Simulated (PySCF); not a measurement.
Donors bound to Al(F)3. All species are isolated molecules in the gas phase. One relaxed conformer stands for each flexible species; it need not be the lowest. Strings in code marks are SMILES.

All values below come from PBE-D3(BJ)/def2-TZVP // B3LYP-D3(BJ)/def2-SVP (PySCF 2.14.0). 

A: adduct with NH3 ([Al(F)3(NH3)])
B: free Lewis acid (`[F][Al]([F])[F]`)
C: adduct with CH3CN ([Al(F)3(CH3CN)])
D: free base CH3CN
E: free base N(CH3)3
F: free base pyridine (`c1ccncc1`)

### Question
Pick the species with the lowest dipole moment.

### Answer
B (0.00 D); next is E (0.34 D).
